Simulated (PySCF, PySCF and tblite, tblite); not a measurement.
# C5H11N: a scan of pyramidal angle, part 2 of 4

PySCF and tblite. Atoms count from 0.

## 9. Shieldings, coordinate held at -37.4: PBE0/pcSseg-1 in chloroform

What the job is given:

```
{"job": {"kind": "nmr", "xc": "PBE0", "basis": "pcSseg-1", "solvent": "chloroform", "every": 1, "pop": false}, "charge": 0, "multiplicity": 1}
C     -1.362763     1.170581     0.499958
C     -0.511819    -0.095742     0.536515
C     -1.291448    -1.312042     0.044599
N      0.603057     0.095909    -0.338594
C      1.819874    -0.602357    -0.513466
C      1.780581     0.872425    -0.242297
H     -2.234725     1.057887     1.138532
H     -1.688382     1.363576    -0.518550
H     -0.782647     2.023388     0.844589
H     -0.197568    -0.279607     1.589102
H     -2.161771    -1.482695     0.672437
H     -1.616267    -1.148921    -0.979397
H     -0.660688    -2.197518     0.070090
H      2.199628    -1.242363     0.282854
H      2.022469    -0.965776    -1.513128
H      2.135038     1.206219     0.732856
H      1.954249     1.577229    -1.045775
```

Standard output:

```text
coarse grid: 13312 points
cycle   1  E = -251.4443441622  dE =  7.146e-01  |g| = 3.814e-01  |ddm| = 3.459e+00
cycle   2  E = -251.4414581600  dE =  2.886e-03  |g| = 4.103e-01  |ddm| = 7.309e-01
cycle   3  E = -251.4833400009  dE = -4.188e-02  |g| = 5.272e-02  |ddm| = 3.984e-01
cycle   4  E = -251.4837348981  dE = -3.949e-04  |g| = 2.775e-02  |ddm| = 5.522e-02
cycle   5  E = -251.4838912538  dE = -1.564e-04  |g| = 3.188e-03  |ddm| = 2.311e-02
cycle   6  E = -251.4838933148  dE = -2.061e-06  |g| = 5.341e-04  |ddm| = 3.205e-03
final grid: 126128 points
cycle   7  E = -251.5191537791  dE = -4.009e-05  |g| = 8.206e-03  |ddm| = 2.939e-02
cycle   8  E = -251.5191493704  dE =  4.409e-06  |g| = 9.290e-03  |ddm| = 1.577e-02
cycle   9  E = -251.5191712587  dE = -2.189e-05  |g| = 9.996e-04  |ddm| = 8.786e-03
cycle  10  E = -251.5191714561  dE = -1.974e-07  |g| = 1.905e-04  |ddm| = 8.405e-04
cycle  11  E = -251.5191714631  dE = -7.066e-09  |g| = 2.896e-05  |ddm| = 1.629e-04
cycle  12  E = -251.5191714633  dE = -1.556e-10  |g| = 1.413e-05  |ddm| = 3.948e-05
converged SCF energy = -251.5191714633

GIAO shielding tensors (ppm)
atom      isotropic    diamagn.    paramagn.     s11        s22        s33       span
  0 C      161.662     248.256     -86.594    147.159    150.171    187.656     40.497
  1 C      133.412     243.151    -109.739    114.993    125.598    159.645     44.651
  2 C      161.644     248.301     -86.657    147.133    150.152    187.648     40.515
  3 N      220.053     325.860    -105.807    126.308    261.306    272.544    146.237
  4 C      164.454     252.870     -88.415    118.757    168.638    205.968     87.212
  5 C      164.417     252.939     -88.522    118.744    168.645    205.862     87.118
  6 H       30.598      30.144       0.454     26.089     28.222     37.482     11.393
  7 H       30.650      31.082      -0.432     27.891     28.373     35.686      7.796
  8 H       30.297      31.085      -0.787     25.318     29.128     36.446     11.129
  9 H       29.401      32.162      -2.761     26.402     27.142     34.658      8.256
 10 H       30.598      30.180       0.418     26.092     28.218     37.485     11.393
 11 H       30.649      31.118      -0.468     27.895     28.370     35.683      7.787
 12 H       30.300      31.147      -0.846     25.314     29.145     36.441     11.127
 13 H       30.165      31.077      -0.912     25.125     27.292     38.079     12.954
 14 H       29.952      30.834      -0.883     23.228     26.420     40.207     16.978
 15 H       30.160      31.071      -0.911     25.119     27.287     38.073     12.955
 16 H       29.949      30.824      -0.875     23.221     26.421     40.206     16.985
```

Run time: 17 s. Hardware: 1 thread of Intel Xeon Platinum 8375C at 2.90GHz, shared host; peak memory 0.84 GiB.

Key values: HOMO -6.15 eV, LUMO 1.76 eV; dipole 0.95 D.

## 10. Shieldings, coordinate held at 47.6: PBE0/pcSseg-1 in chloroform

What the job is given:

```
{"job": {"kind": "nmr", "xc": "PBE0", "basis": "pcSseg-1", "solvent": "chloroform", "every": 1, "pop": false}, "charge": 0, "multiplicity": 1}
C     -1.195533     1.178368     0.417533
C     -0.507925    -0.141231     0.771422
C     -1.127577    -1.286842    -0.030467
N      0.956537    -0.088984     0.695359
C      1.668181    -0.600134    -0.453245
C      1.630726     0.843920    -0.177662
H     -2.236774     1.135639     0.728107
H     -1.171745     1.362118    -0.655152
H     -0.715236     2.007737     0.931116
H     -0.702970    -0.339722     1.836862
H     -2.165785    -1.413627     0.267205
H     -1.106149    -1.079200    -1.098953
H     -0.596516    -2.215974     0.161696
H      2.558264    -1.168802    -0.215284
H      1.125026    -0.972859    -1.312799
H      2.494146     1.328623     0.260375
H      1.061819     1.478328    -0.846110
```

Standard output:

```text
coarse grid: 13312 points
cycle   1  E = -251.4417516857  dE =  6.610e-01  |g| = 3.752e-01  |ddm| = 3.461e+00
cycle   2  E = -251.4443631230  dE = -2.611e-03  |g| = 3.729e-01  |ddm| = 6.669e-01
cycle   3  E = -251.4793678447  dE = -3.500e-02  |g| = 4.345e-02  |ddm| = 3.284e-01
cycle   4  E = -251.4796608327  dE = -2.930e-04  |g| = 2.038e-02  |ddm| = 4.299e-02
cycle   5  E = -251.4797394014  dE = -7.857e-05  |g| = 6.437e-03  |ddm| = 1.986e-02
cycle   6  E = -251.4797479533  dE = -8.552e-06  |g| = 6.685e-04  |ddm| = 5.666e-03
final grid: 126128 points
cycle   7  E = -251.5169138889  dE = -6.705e-05  |g| = 9.251e-03  |ddm| = 3.873e-02
cycle   8  E = -251.5169094928  dE =  4.396e-06  |g| = 1.022e-02  |ddm| = 1.678e-02
cycle   9  E = -251.5169360150  dE = -2.652e-05  |g| = 6.606e-04  |ddm| = 8.820e-03
cycle  10  E = -251.5169360849  dE = -6.994e-08  |g| = 3.362e-04  |ddm| = 7.320e-04
cycle  11  E = -251.5169361078  dE = -2.287e-08  |g| = 5.967e-05  |ddm| = 2.760e-04
cycle  12  E = -251.5169361085  dE = -6.873e-10  |g| = 1.705e-05  |ddm| = 6.934e-05
converged SCF energy = -251.5169361085

GIAO shielding tensors (ppm)
atom      isotropic    diamagn.    paramagn.     s11        s22        s33       span
  0 C      164.123     249.780     -85.657    148.412    159.854    184.102     35.690
  1 C      137.033     242.904    -105.871    118.801    125.014    167.284     48.483
  2 C      164.073     249.800     -85.727    148.427    159.654    184.139     35.712
  3 N      232.585     322.601     -90.016    102.787    273.622    321.347    218.561
  4 C      164.206     253.501     -89.295    122.736    168.780    201.101     78.366
  5 C      164.078     253.563     -89.485    122.569    168.720    200.944     78.376
  6 H       30.757      30.054       0.703     26.173     28.411     37.687     11.514
  7 H       31.053      31.784      -0.732     27.500     30.029     35.629      8.129
  8 H       30.519      30.933      -0.415     26.128     28.542     36.887     10.759
  9 H       27.847      31.364      -3.518     23.212     26.601     33.727     10.515
 10 H       30.749      30.084       0.665     26.166     28.388     37.692     11.526
 11 H       31.042      31.798      -0.756     27.489     30.029     35.609      8.120
 12 H       30.510      30.976      -0.466     26.132     28.523     36.875     10.744
 13 H       30.317      30.209       0.108     23.875     25.850     41.226     17.351
 14 H       29.904      32.356      -2.452     24.335     29.584     35.793     11.458
 15 H       30.313      30.186       0.127     23.864     25.851     41.226     17.362
 16 H       29.898      32.350      -2.452     24.325     29.596     35.773     11.448
```

Run time: 17 s. Hardware: 1 thread of Intel Xeon Platinum 8375C at 2.90GHz, shared host; peak memory 0.83 GiB.

Key values: HOMO -6.40 eV, LUMO 1.64 eV; dipole 1.69 D.

## 11. Shieldings, coordinate held at 18.4: PBE0/pcSseg-1 in chloroform

What the job is given:

```
{"job": {"kind": "nmr", "xc": "PBE0", "basis": "pcSseg-1", "solvent": "chloroform", "every": 1, "pop": false}, "charge": 0, "multiplicity": 1}
C     -1.314799     1.176061     0.469090
C     -0.561571    -0.132403     0.719257
C     -1.246516    -1.305783     0.015392
N      0.788753    -0.015186     0.278985
C      1.791421    -0.607460    -0.500302
C      1.752447     0.868052    -0.225492
H     -2.316887     1.120794     0.886576
H     -1.389591     1.372476    -0.598606
H     -0.784716     2.002184     0.937327
H     -0.564315    -0.332085     1.808585
H     -2.245385    -1.457199     0.416475
H     -1.322518    -1.113884    -1.052869
H     -0.667678    -2.214300     0.164212
H      2.523548    -1.228885     0.011352
H      1.569498    -0.944394    -1.514826
H      2.457756     1.299820     0.481659
H      1.504320     1.535265    -1.053362
```

Standard output:

```text
coarse grid: 13312 points
cycle   1  E = -251.4267145069  dE =  7.425e-01  |g| = 3.791e-01  |ddm| = 3.469e+00
cycle   2  E = -251.4213210818  dE =  5.393e-03  |g| = 4.240e-01  |ddm| = 7.507e-01
cycle   3  E = -251.4651761859  dE = -4.386e-02  |g| = 5.206e-02  |ddm| = 4.209e-01
cycle   4  E = -251.4655660979  dE = -3.899e-04  |g| = 2.696e-02  |ddm| = 5.650e-02
cycle   5  E = -251.4657137255  dE = -1.476e-04  |g| = 3.356e-03  |ddm| = 2.303e-02
cycle   6  E = -251.4657160155  dE = -2.290e-06  |g| = 3.871e-04  |ddm| = 3.660e-03
final grid: 126128 points
cycle   7  E = -251.5013478184  dE = -3.779e-05  |g| = 8.206e-03  |ddm| = 2.655e-02
cycle   8  E = -251.5013426821  dE =  5.136e-06  |g| = 9.501e-03  |ddm| = 1.684e-02
cycle   9  E = -251.5013651703  dE = -2.249e-05  |g| = 1.042e-03  |ddm| = 9.366e-03
cycle  10  E = -251.5013653826  dE = -2.122e-07  |g| = 1.809e-04  |ddm| = 8.519e-04
cycle  11  E = -251.5013653890  dE = -6.428e-09  |g| = 2.595e-05  |ddm| = 1.600e-04
cycle  12  E = -251.5013653891  dE = -1.385e-10  |g| = 8.288e-06  |ddm| = 3.348e-05
converged SCF energy = -251.5013653891

GIAO shielding tensors (ppm)
atom      isotropic    diamagn.    paramagn.     s11        s22        s33       span
  0 C      162.570     249.338     -86.769    149.977    151.724    186.008     36.031
  1 C      138.566     241.485    -102.919    121.553    132.678    161.468     39.915
  2 C      162.584     249.378     -86.795    149.898    151.833    186.020     36.121
  3 N      238.030     329.816     -91.786    128.024    235.099    350.967    222.944
  4 C      165.487     251.806     -86.319    123.452    163.652    209.357     85.905
  5 C      165.473     251.855     -86.382    123.432    163.683    209.305     85.873
  6 H       30.587      30.015       0.572     26.131     28.339     37.292     11.161
  7 H       30.992      31.651      -0.660     28.158     28.996     35.821      7.663
  8 H       30.162      31.052      -0.890     25.701     28.623     36.163     10.462
  9 H       27.589      30.835      -3.246     22.950     25.842     33.975     11.025
 10 H       30.584      30.047       0.537     26.131     28.330     37.292     11.161
 11 H       30.992      31.686      -0.694     28.160     28.996     35.821      7.662
 12 H       30.165      31.109      -0.944     25.700     28.630     36.164     10.464
 13 H       29.730      30.010      -0.280     23.040     26.107     40.042     17.002
 14 H       29.499      31.315      -1.816     23.402     27.488     37.606     14.204
 15 H       29.731      29.998      -0.267     23.043     26.106     40.045     17.002
 16 H       29.499      31.307      -1.808     23.401     27.490     37.606     14.205
```

Run time: 16 s. Hardware: 1 thread of Intel Xeon Platinum 8375C at 2.90GHz, shared host; peak memory 0.8 GiB.

This run: HOMO -5.59 eV, LUMO 1.58 eV; dipole 0.62 D.

## 12. Shieldings, coordinate held at -18.7: PBE0/pcSseg-1 in chloroform

What the job is given:

```
{"job": {"kind": "nmr", "xc": "PBE0", "basis": "pcSseg-1", "solvent": "chloroform", "every": 1, "pop": false}, "charge": 0, "multiplicity": 1}
C     -1.360791     1.172010     0.490807
C     -0.548717    -0.114834     0.627303
C     -1.290110    -1.312525     0.035635
N      0.670636     0.049651    -0.080281
C      1.831948    -0.601684    -0.516233
C      1.790573     0.875461    -0.243754
H     -2.300646     1.082838     1.028713
H     -1.569180     1.370095    -0.557397
H     -0.802023     2.011636     0.897337
H     -0.386055    -0.309007     1.713638
H     -2.227869    -1.471821     0.560954
H     -1.497047    -1.138072    -1.017136
H     -0.681958    -2.209486     0.124758
H      2.399578    -1.226677     0.176629
H      1.850931    -0.962411    -1.541470
H      2.330473     1.242200     0.632028
H      1.779822     1.578024    -1.073109
```

Standard output:

```text
coarse grid: 13312 points
cycle   1  E = -251.4298117208  dE =  7.494e-01  |g| = 3.806e-01  |ddm| = 3.466e+00
cycle   2  E = -251.4236975472  dE =  6.114e-03  |g| = 4.281e-01  |ddm| = 7.654e-01
cycle   3  E = -251.4685752534  dE = -4.488e-02  |g| = 5.380e-02  |ddm| = 4.354e-01
cycle   4  E = -251.4689996200  dE = -4.244e-04  |g| = 2.753e-02  |ddm| = 5.878e-02
cycle   5  E = -251.4691545650  dE = -1.549e-04  |g| = 2.364e-03  |ddm| = 2.281e-02
cycle   6  E = -251.4691556949  dE = -1.130e-06  |g| = 3.633e-04  |ddm| = 2.409e-03
final grid: 126128 points
cycle   7  E = -251.5046216275  dE = -3.789e-05  |g| = 8.207e-03  |ddm| = 2.822e-02
cycle   8  E = -251.5046170806  dE =  4.547e-06  |g| = 9.328e-03  |ddm| = 1.677e-02
cycle   9  E = -251.5046390438  dE = -2.196e-05  |g| = 1.039e-03  |ddm| = 9.257e-03
cycle  10  E = -251.5046392557  dE = -2.119e-07  |g| = 1.840e-04  |ddm| = 8.976e-04
cycle  11  E = -251.5046392623  dE = -6.553e-09  |g| = 2.686e-05  |ddm| = 1.492e-04
cycle  12  E = -251.5046392624  dE = -1.493e-10  |g| = 1.093e-05  |ddm| = 4.023e-05
converged SCF energy = -251.5046392624

GIAO shielding tensors (ppm)
atom      isotropic    diamagn.    paramagn.     s11        s22        s33       span
  0 C      160.941     248.684     -87.742    146.195    149.485    187.144     40.948
  1 C      137.527     241.489    -103.962    122.460    131.073    159.047     36.587
  2 C      160.960     248.709     -87.749    146.239    149.504    187.138     40.899
  3 N      228.621     330.133    -101.512    142.276    221.186    322.402    180.126
  4 C      164.984     251.619     -86.635    121.865    164.939    208.148     86.283
  5 C      164.981     251.686     -86.705    121.863    164.938    208.143     86.280
  6 H       30.530      30.105       0.424     26.079     28.226     37.285     11.206
  7 H       30.783      31.339      -0.556     28.226     28.448     35.676      7.450
  8 H       30.184      31.057      -0.872     25.453     28.823     36.278     10.825
  9 H       28.391      31.163      -2.773     24.709     25.976     34.487      9.778
 10 H       30.528      30.132       0.396     26.076     28.224     37.283     11.208
 11 H       30.779      31.360      -0.581     28.224     28.440     35.674      7.450
 12 H       30.187      31.107      -0.921     25.456     28.824     36.281     10.825
 13 H       29.753      30.318      -0.565     24.071     26.546     38.643     14.572
 14 H       29.617      30.882      -1.265     22.758     26.817     39.277     16.519
 15 H       29.752      30.314      -0.562     24.069     26.546     38.643     14.574
 16 H       29.618      30.877      -1.259     22.758     26.817     39.278     16.520
```

Wall time 16 s (1 thread of Intel Xeon Platinum 8375C at 2.90GHz, shared host); peak memory 0.86 GiB.

This run: HOMO -5.70 eV, LUMO 1.68 eV; dipole 0.35 D.

## 13. Shieldings, coordinate held at -48.9: PBE0/pcSseg-1 in chloroform

What the job is given:

```
{"job": {"kind": "nmr", "xc": "PBE0", "basis": "pcSseg-1", "solvent": "chloroform", "every": 1, "pop": false}, "charge": 0, "multiplicity": 1}
C     -1.343049     1.166191     0.501538
C     -0.459370    -0.075927     0.430925
C     -1.273535    -1.309455     0.050468
N      0.551568     0.137965    -0.584029
C      1.783848    -0.596728    -0.492634
C      1.743420     0.856683    -0.224464
H     -2.126393     1.031036     1.242939
H     -1.796500     1.346840    -0.469218
H     -0.749724     2.036666     0.771813
H      0.002016    -0.243509     1.424672
H     -2.052363    -1.491149     0.787015
H     -1.731320    -1.157691    -0.923437
H     -0.630211    -2.184995    -0.004438
H      1.935646    -1.263436     0.351481
H      2.180287    -0.959794    -1.430495
H      1.867798     1.186666     0.803044
H      2.110298     1.551203    -0.966925
```

Standard output:

```text
coarse grid: 13312 points
cycle   1  E = -251.4541608764  dE =  6.789e-01  |g| = 3.789e-01  |ddm| = 3.457e+00
cycle   2  E = -251.4543455048  dE = -1.846e-04  |g| = 3.896e-01  |ddm| = 6.803e-01
cycle   3  E = -251.4927778781  dE = -3.843e-02  |g| = 4.680e-02  |ddm| = 3.541e-01
cycle   4  E = -251.4930680002  dE = -2.901e-04  |g| = 2.705e-02  |ddm| = 4.858e-02
cycle   5  E = -251.4932168082  dE = -1.488e-04  |g| = 3.827e-03  |ddm| = 2.222e-02
cycle   6  E = -251.4932197204  dE = -2.912e-06  |g| = 7.528e-04  |ddm| = 3.550e-03
final grid: 126128 points
cycle   7  E = -251.5293219330  dE = -4.568e-05  |g| = 8.747e-03  |ddm| = 2.900e-02
cycle   8  E = -251.5293171432  dE =  4.790e-06  |g| = 9.846e-03  |ddm| = 1.634e-02
cycle   9  E = -251.5293418534  dE = -2.471e-05  |g| = 9.540e-04  |ddm| = 8.890e-03
cycle  10  E = -251.5293420331  dE = -1.797e-07  |g| = 2.364e-04  |ddm| = 8.253e-04
cycle  11  E = -251.5293420440  dE = -1.096e-08  |g| = 3.687e-05  |ddm| = 1.827e-04
cycle  12  E = -251.5293420443  dE = -2.264e-10  |g| = 1.864e-05  |ddm| = 4.409e-05
converged SCF energy = -251.5293420443

GIAO shielding tensors (ppm)
atom      isotropic    diamagn.    paramagn.     s11        s22        s33       span
  0 C      162.612     247.858     -85.246    147.697    152.144    187.996     40.299
  1 C      124.469     245.681    -121.212     94.713    118.063    160.632     65.918
  2 C      162.579     247.885     -85.306    147.602    152.175    187.961     40.360
  3 N      221.663     321.861    -100.198    132.036    236.060    296.895    164.859
  4 C      161.022     254.050     -93.028    110.736    171.854    200.475     89.739
  5 C      160.956     254.134     -93.177    110.606    171.835    200.429     89.823
  6 H       30.708      30.165       0.542     26.177     28.244     37.702     11.525
  7 H       30.584      30.844      -0.260     27.575     28.374     35.802      8.227
  8 H       30.355      31.101      -0.746     25.261     29.512     36.292     11.030
  9 H       30.510      33.550      -3.040     27.917     28.994     34.618      6.701
 10 H       30.700      30.188       0.512     26.180     28.224     37.698     11.518
 11 H       30.578      30.866      -0.288     27.559     28.377     35.798      8.239
 12 H       30.351      31.139      -0.788     25.252     29.522     36.279     11.027
 13 H       30.550      31.889      -1.339     25.761     28.381     37.509     11.748
 14 H       30.127      30.812      -0.685     23.850     26.010     40.521     16.671
 15 H       30.551      31.895      -1.344     25.764     28.384     37.506     11.742
 16 H       30.130      30.818      -0.688     23.853     26.016     40.521     16.668
```

It took 16 s on 1 thread of Intel Xeon Platinum 8375C at 2.90GHz, shared host; peak memory 0.86 GiB.

In short: HOMO -6.73 eV, LUMO 1.77 eV; dipole 1.47 D.

(Continued in part 3 of 4.)
